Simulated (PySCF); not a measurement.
One formula, C3H6O2, several structures.

PySCF, PBE0/def2-SVPD, density fitting, gas phase; each molecule at its own PBE0-D3(BJ)/def2-SVP geometry, one conformer. Singlet excitations by full TDDFT with frozen cores, triplets by Tamm–Dancoff TDDFT and ionisation energies by ΔSCF, from the lowest of the holes tried. 

Torsions of the conformers computed, which needn't be the lowest (atom-mapped SMILES):
- `[CH3:1][O:2][CH2:3][CH:4]=[O:5]`: C1–O2–C3–C4 -76°, O2–C3–C4–O5 162°
- `[CH3:1][CH2:2][O:3][CH:4]=[O:5]`: C1–C2–O3–C4 175°, C2–O3–C4–O5 0°
- `[OH:1][CH:2]1[CH2:3][O:4][CH2:5]1`: H–O1–C2–C3 50°
- `[CH3:1][CH2:2][C:3](=[O:4])[OH:5]`: C1–C2–C3–O4 1°, H–O5–C3–C2 180°

Reference: `C1COCO1`, with HOMO energy -7.43 eV, LUMO energy 0.72 eV, lowest singlet excitation 6.95 eV, lowest triplet excitation 6.78 eV, mean polarisability 43.6 au, dipole moment 1.18 D and vertical ionisation energy 9.72 eV.

Changes against it:

```json
{"molecule": "OC1COC1", "Δ electronic energy (kcal/mol)": "+12.7", "Δ HOMO energy (eV)": "-0.12", "Δ LUMO energy (eV)": "-0.25", "Δ lowest singlet excitation (eV)": "-0.08", "Δ lowest triplet excitation (eV)": "-0.14", "Δ mean polarisability (au)": "+0.5", "Δ dipole moment (D)": "-0.55", "Δ vertical ionisation energy (eV)": "+0.16"}
{"molecule": "CCC(=O)O", "Δ electronic energy (kcal/mol)": "-34.8", "Δ HOMO energy (eV)": "-0.79", "Δ LUMO energy (eV)": "-0.63", "Δ lowest singlet excitation (eV)": "-0.99", "Δ lowest triplet excitation (eV)": "-1.38", "Δ mean polarisability (au)": "+1.6", "Δ dipole moment (D)": "+0.49", "Δ vertical ionisation energy (eV)": "+0.88"}
```

Rows whose labels were lost:

```json
{"row": "P", "Δ electronic energy (kcal/mol)": "-19.4", "Δ HOMO energy (eV)": "-0.93", "Δ LUMO energy (eV)": "-0.76", "Δ lowest singlet excitation (eV)": "-1.05", "Δ lowest triplet excitation (eV)": "-1.48", "Δ mean polarisability (au)": "+2.2", "Δ dipole moment (D)": "+1.03", "Δ vertical ionisation energy (eV)": "+1.09"}
{"row": "Q", "Δ electronic energy (kcal/mol)": "+7.9", "Δ HOMO energy (eV)": "-0.01", "Δ LUMO energy (eV)": "-1.88", "Δ lowest singlet excitation (eV)": "-2.87", "Δ lowest triplet excitation (eV)": "-3.31", "Δ mean polarisability (au)": "+2.3", "Δ dipole moment (D)": "+0.95", "Δ vertical ionisation energy (eV)": "-0.07"}
```

Task: Which row belongs to which of `COCC=O` and `CCOC=O`?

Result: P = `CCOC=O` and Q = `COCC=O`. P and Q are told apart most clearly by the electronic energy (-19.4 against +7.9 kcal/mol).

Timing: 5 timed runs behind this (TDDFT PBE0/def2-SVPD; inputs of 11 atoms) took 22 to 56 s of wall time each (median 43 s), on one thread of Arm Neoverse V1 (where recorded). Some hosts were shared with other jobs.
